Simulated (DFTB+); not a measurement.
# CH6NPS (SMILES NCSP): DFTB2-D4, part 2 of 2

DFTB+ 25.1. Earlier steps stand in the parts before.

**3. The distorted shape at the same level**

dftb_in.hsd

```
Geometry = GenFormat {
  10 C
  N C S P H
     1  1     -1.259241     -1.239641     -0.729626
     2  2     -0.876261     -1.361751      0.616494
     3  3     -0.720371      0.268129      1.568794
     4  4      1.252100      1.382850      0.080260
     5  5     -0.577931     -0.718521     -1.274906
     6  5     -2.174291     -0.816901     -0.836766
     7  5      0.095719     -1.846921      0.694984
     8  5     -1.621881     -1.911531      1.188384
     9  5      2.037900      1.805420      1.149100
    10  5      0.658000      2.638190     -0.052190
}

Hamiltonian = DFTB {
  SCC = Yes
  SlaterKosterFiles = Type2FileNames {
    Prefix = "slakos/"
    Separator = ""
    Suffix = ".spl"
    LowerCaseTypeName = Yes
  }
  MaxAngularMomentum {
    N = "p"
    C = "p"
    S = "d"
    P = "d"
    H = "s"
  }
  SCCTolerance = 1e-08
  MaxSCCIterations = 300
  Filling = Fermi {
    Temperature [Kelvin] = 300
  }
  SpinPolarisation = Colinear {
    UnpairedElectrons = 0
  }
  SpinConstants {
    ShellResolvedSpin = No
    N = -0.026
    C = -0.023
    S = -0.016
    P = -0.015
    H = -0.072
  }
  Dispersion = DftD4 {
    s6 = 1.0
    s8 = 1.2916225
    s9 = 0.0
    a1 = 0.5965326
    a2 = 4.8778602
  }
}

Analysis {
  PrintForces = Yes
}

Options {
  WriteResultsTag = Yes
}

ParserOptions {
  ParserVersion = 14
}
```

On the command line:

```console
dftb+ > output.log
```

Log:

```text
|  DFTB+ development version (commit: a23bfb2)

Reading input file 'dftb_in.hsd'
Parser version: 14

--------------------------------------------------------------------------------
Reading SK-files:
./slakos/nn.spl
./slakos/nc.spl
./slakos/ns.spl
./slakos/np.spl
./slakos/nh.spl
./slakos/cc.spl
./slakos/cs.spl
./slakos/cp.spl
./slakos/ch.spl
./slakos/ss.spl
./slakos/sp.spl
./slakos/sh.spl
./slakos/pp.spl
./slakos/ph.spl
./slakos/hh.spl
Done.

Processed input in HSD format written to 'dftb_pin.hsd'

Starting initialization...
--------------------------------------------------------------------------------
OpenMP threads:              1
Chosen random seed:          594834875
Current stacksize:           unlimited
Mode:                        Static calculation
Self consistent charges:     Yes
SCC-tolerance:                 0.100000E-07
Max. scc iterations:                    300
Shell resolved Hubbard:      No
Spin polarisation:           Yes
Nr. of up electrons:            13.000000
Nr. of down electrons:          13.000000
Periodic boundaries:         No
Electronic solver:           Relatively robust
Mixer:                       Broyden mixer
Mixing parameter:                  0.200000
Nr. of chrg. vec. in memory:            300
Max. SCC-cycles:                        300
Electronic temperature:              0.950045E-03 H      0.258520E-01 eV
Initial charges:             Set automatically (system chrg:   0.000E+00)
Included shells:             N:  s, p
                             C:  s, p
                             S:  s, p, d
                             P:  s, p, d
                             H:  s
Using DFT-D4 dispersion corrections
Spin coupling constants:     N   1(s)-1(s):  -0.260000E-01
                             N   1(s)-2(p):  -0.260000E-01
                             N   2(p)-1(s):  -0.260000E-01
                             N   2(p)-2(p):  -0.260000E-01
                             C   1(s)-1(s):  -0.230000E-01
                             C   1(s)-2(p):  -0.230000E-01
                             C   2(p)-1(s):  -0.230000E-01
                             C   2(p)-2(p):  -0.230000E-01
                             S   1(s)-1(s):  -0.160000E-01
                             S   1(s)-2(p):  -0.160000E-01
                             S   1(s)-3(d):  -0.160000E-01
                             S   2(p)-1(s):  -0.160000E-01
                             S   2(p)-2(p):  -0.160000E-01
                             S   2(p)-3(d):  -0.160000E-01
                             S   3(d)-1(s):  -0.160000E-01
                             S   3(d)-2(p):  -0.160000E-01
                             S   3(d)-3(d):  -0.160000E-01
                             P   1(s)-1(s):  -0.150000E-01
                             P   1(s)-2(p):  -0.150000E-01
                             P   1(s)-3(d):  -0.150000E-01
                             P   2(p)-1(s):  -0.150000E-01
                             P   2(p)-2(p):  -0.150000E-01
                             P   2(p)-3(d):  -0.150000E-01
                             P   3(d)-1(s):  -0.150000E-01
                             P   3(d)-2(p):  -0.150000E-01
                             P   3(d)-3(d):  -0.150000E-01
                             H   1(s)-1(s):  -0.720000E-01
Extra options:
                             Mulliken analysis
                             Force calculation
Force type                   original

--------------------------------------------------------------------------------

***  Geometry step: 0

 iSCC Total electronic   Diff electronic      SCC error
    1   -0.10712378E+02    0.00000000E+00    0.50318784E+00
    2   -0.10521231E+02   -0.10712378E+02    0.69625768E+00
    3   -0.10729124E+02    0.19114759E+00    0.18341385E+00
    4   -0.10743508E+02   -0.20789319E+00    0.32620514E-01
    5   -0.10743697E+02   -0.14383743E-01    0.25361674E-01
    6   -0.10743965E+02   -0.18910727E-03    0.75019619E-02
    7   -0.10743978E+02   -0.26798558E-03    0.17667669E-02
    8   -0.10743978E+02   -0.13140912E-04    0.10559873E-02
    9   -0.10743978E+02   -0.11151804E-06    0.32388049E-03
   10   -0.10743978E+02   -0.20528435E-06    0.17517174E-03
   11   -0.10743978E+02   -0.17545744E-07    0.30877878E-04
   12   -0.10743978E+02   -0.51756892E-08    0.29931664E-05
   13   -0.10743978E+02   -0.13585932E-09    0.18629420E-05
   14   -0.10743978E+02   -0.14956925E-11    0.26512472E-07
   15   -0.10743978E+02   -0.55955240E-12    0.84986358E-08

Total Energy:                      -10.5199930806 H         -286.2636 eV
Extrapolated to 0K:                -10.5199930806 H         -286.2636 eV
Total Mermin free energy:          -10.5199930806 H         -286.2636 eV
Force related energy:              -10.5199930806 H         -286.2636 eV

--------------------------------------------------------------------------------
--------------------------------------------------------------------------------
SCC                                    +       0.02 ( 80.9%)       0.03 ( 67.4%)
--------------------------------------------------------------------------------
Missing                                +       0.00 ( 19.1%)       0.01 ( 32.6%)
Total                                  =       0.02 (100.0%)       0.04 (100.0%)
--------------------------------------------------------------------------------
```

detailed.out:

```text
Fermi distribution function

Calculation with static geometry

********************************************************************************
 iSCC Total electronic   Diff electronic      SCC error
   15   -0.10743978E+02   -0.55955240E-12    0.84986358E-08
********************************************************************************

 Total charge:    -0.00000000

 Atomic gross charges (e)
 Atom           Charge
    1      -0.34268236
    2       0.05930678
    3      -0.22042790
    4      -0.02560685
    5       0.17170959
    6       0.17235931
    7       0.05354347
    8       0.06110345
    9       0.03694380
   10       0.03375070

Nr. of electrons (up):     13.00000000
Atom populations (up)
 Atom       Population
    1       2.67134118
    2       1.97034661
    3       3.11021395
    4       2.51280342
    5       0.41414520
    6       0.41382035
    7       0.47322826
    8       0.46944828
    9       0.48152810
   10       0.48312465

l-shell populations (up)
 Atom Sh.   l       Population
    1   1   0       0.71033585
    1   2   1       1.96100533
    2   1   0       0.61138815
    2   2   1       1.35895845
    3   1   0       0.95338980
    3   2   1       2.13070975
    3   3   2       0.02611440
    4   1   0       0.86949133
    4   2   1       1.62937693
    4   3   2       0.01393517
    5   1   0       0.41414520
    6   1   0       0.41382035
    7   1   0       0.47322826
    8   1   0       0.46944828
    9   1   0       0.48152810
   10   1   0       0.48312465

Orbital populations (up)
 Atom Sh.   l   m       Population  Label
    1   1   0   0       0.71033585  s
    1   2   1  -1       0.84898775  p_y
    1   2   1   0       0.57130658  p_z
    1   2   1   1       0.54071100  p_x
    2   1   0   0       0.61138815  s
    2   2   1  -1       0.45096589  p_y
    2   2   1   0       0.43174464  p_z
    2   2   1   1       0.47624792  p_x
    3   1   0   0       0.95338980  s
    3   2   1  -1       0.63870760  p_y
    3   2   1   0       0.74491127  p_z
    3   2   1   1       0.74709089  p_x
    3   3   2  -2       0.00949880  d_xy
    3   3   2  -1       0.00304859  d_yz
    3   3   2   0       0.00712377  d_z2
    3   3   2   1       0.00569732  d_xz
    3   3   2   2       0.00074592  d_x2-y2
    4   1   0   0       0.86949133  s
    4   2   1  -1       0.58245232  p_y
    4   2   1   0       0.57141554  p_z
    4   2   1   1       0.47550907  p_x
    4   3   2  -2      -0.00136754  d_xy
    4   3   2  -1       0.00445879  d_yz
    4   3   2   0       0.00093109  d_z2
    4   3   2   1       0.00271466  d_xz
    4   3   2   2       0.00719816  d_x2-y2
    5   1   0   0       0.41414520  s
    6   1   0   0       0.41382035  s
    7   1   0   0       0.47322826  s
    8   1   0   0       0.46944828  s
    9   1   0   0       0.48152810  s
   10   1   0   0       0.48312465  s

Nr. of electrons (down):     13.00000000
Atom populations (down)
 Atom       Population
    1       2.67134118
    2       1.97034661
    3       3.11021395
    4       2.51280342
    5       0.41414520
    6       0.41382035
    7       0.47322826
    8       0.46944828
    9       0.48152810
   10       0.48312465

l-shell populations (down)
 Atom Sh.   l       Population
    1   1   0       0.71033585
    1   2   1       1.96100533
    2   1   0       0.61138815
    2   2   1       1.35895845
    3   1   0       0.95338980
    3   2   1       2.13070975
    3   3   2       0.02611440
    4   1   0       0.86949133
    4   2   1       1.62937693
    4   3   2       0.01393517
    5   1   0       0.41414520
    6   1   0       0.41382035
    7   1   0       0.47322826
    8   1   0       0.46944828
    9   1   0       0.48152810
   10   1   0       0.48312465

Orbital populations (down)
 Atom Sh.   l   m       Population  Label
    1   1   0   0       0.71033585  s
    1   2   1  -1       0.84898775  p_y
    1   2   1   0       0.57130658  p_z
    1   2   1   1       0.54071100  p_x
    2   1   0   0       0.61138815  s
    2   2   1  -1       0.45096589  p_y
    2   2   1   0       0.43174464  p_z
    2   2   1   1       0.47624792  p_x
    3   1   0   0       0.95338980  s
    3   2   1  -1       0.63870760  p_y
    3   2   1   0       0.74491127  p_z
    3   2   1   1       0.74709089  p_x
    3   3   2  -2       0.00949880  d_xy
    3   3   2  -1       0.00304859  d_yz
    3   3   2   0       0.00712377  d_z2
    3   3   2   1       0.00569732  d_xz
    3   3   2   2       0.00074592  d_x2-y2
    4   1   0   0       0.86949133  s
    4   2   1  -1       0.58245232  p_y
    4   2   1   0       0.57141554  p_z
    4   2   1   1       0.47550907  p_x
    4   3   2  -2      -0.00136754  d_xy
    4   3   2  -1       0.00445879  d_yz
    4   3   2   0       0.00093109  d_z2
    4   3   2   1       0.00271466  d_xz
    4   3   2   2       0.00719816  d_x2-y2
    5   1   0   0       0.41414520  s
    6   1   0   0       0.41382035  s
    7   1   0   0       0.47322826  s
    8   1   0   0       0.46944828  s
    9   1   0   0       0.48152810  s
   10   1   0   0       0.48312465  s

Spin  up
Fermi level:                        -0.1767101364 H           -4.8085 eV
Band energy:                        -5.1583145021 H         -140.3649 eV
TS:                                  0.0000000000 H            0.0000 eV
Band free energy (E-TS):            -5.1583145021 H         -140.3649 eV
Extrapolated E(0K):                 -5.1583145021 H         -140.3649 eV
Input / Output electrons (up):     13.0000000000     13.0000000000

Spin  down
Fermi level:                        -0.1767101364 H           -4.8085 eV
Band energy:                        -5.1583145021 H         -140.3649 eV
TS:                                  0.0000000000 H            0.0000 eV
Band free energy (E-TS):            -5.1583145021 H         -140.3649 eV
Extrapolated E(0K):                 -5.1583145021 H         -140.3649 eV
Input / Output electrons (down):     13.0000000000     13.0000000000

Energy H0:                         -10.7542940415 H         -292.6392 eV
Energy SCC:                          0.0103156340 H            0.2807 eV
Energy SPIN:                         0.0000000000 H            0.0000 eV
Total Electronic energy:           -10.7439784075 H         -292.3585 eV
Repulsive energy:                    0.2272791277 H            6.1846 eV
Dispersion energy:                  -0.0032938009 H           -0.0896 eV
Total energy:                      -10.5199930806 H         -286.2636 eV
Extrapolated to 0:                 -10.5199930806 H         -286.2636 eV
Total Mermin free energy:          -10.5199930806 H         -286.2636 eV
Force related energy:              -10.5199930806 H         -286.2636 eV

Non-constrained calculation

SCC converged

Total Forces
    1      0.000234771334     -0.002708037003     -0.002500175400
    2      0.005128415794      0.012872460259      0.010266750345
    3      0.026576743411      0.017479914646     -0.024420535593
    4     -0.028234286199     -0.028853729712      0.010680226523
    5      0.007402696266      0.004503595125     -0.007692545705
    6     -0.012323107322      0.004337567540     -0.002780833081
    7      0.008108343410     -0.009392115369      0.001434141949
    8     -0.005994577054     -0.008995511186      0.005055731949
    9      0.008595286776      0.000263995929      0.013100368116
   10     -0.009494286417      0.010491859770     -0.003143129103

Maximal derivative component:        0.288537E-01 au

Dipole moment:    0.06765549   -0.14097508   -0.51757715 au
Dipole moment:    0.17196311   -0.35832295   -1.31555000 Debye
```

Run time: 0.14 s. Hardware: 1 thread of Intel Xeon Platinum 8488C (Sapphire Rapids), shared host.

**4. What came out**

This closing draws on all 2 parts.

Level: DFTB2-D4.

| quantity | value |
| --- | --- |
| first shape: total energy | -10.55215 Eh |
| first shape: dipole moment | 1.30 D |
| first shape: HOMO energy | -5.87 eV |
| first shape: LUMO energy | -1.97 eV |
| first shape: HOMO–LUMO gap | 3.90 eV |
| first shape: dispersion energy | -9.14 kJ/mol |
| first shape: largest force on an atom | 0.895 eV/Å |
| distorted shape: total energy | -10.51999 Eh |
| distorted shape: dipole moment | 1.37 D |
| distorted shape: HOMO energy | -5.69 eV |
| distorted shape: LUMO energy | -3.92 eV |
| distorted shape: HOMO–LUMO gap | 1.77 eV |
| distorted shape: dispersion energy | -8.65 kJ/mol |
| distorted shape: largest force on an atom | 2.147 eV/Å |
| energy change with the S3–P4 bond stretched from 2.085 to 2.711 Å | 0.875 eV |

What this shows: With the S3–P4 bond stretched from 2.085 to 2.711 Å the energy rises by 0.87 eV (20.2 kcal/mol). The first shape isn't relaxed at this level, so the change isn't measured from a minimum. The largest force (first shape) is 0.90 eV/Å: the shape isn't a stationary point for this species at this level. The dipole (first shape) comes from point charges on the atoms alone, without atomic dipoles, so it is partial. Mulliken charges (first shape) run from -0.34 on N1 to +0.17 on H5. The dipole (distorted shape) comes from point charges on the atoms alone, without atomic dipoles, so it is partial.
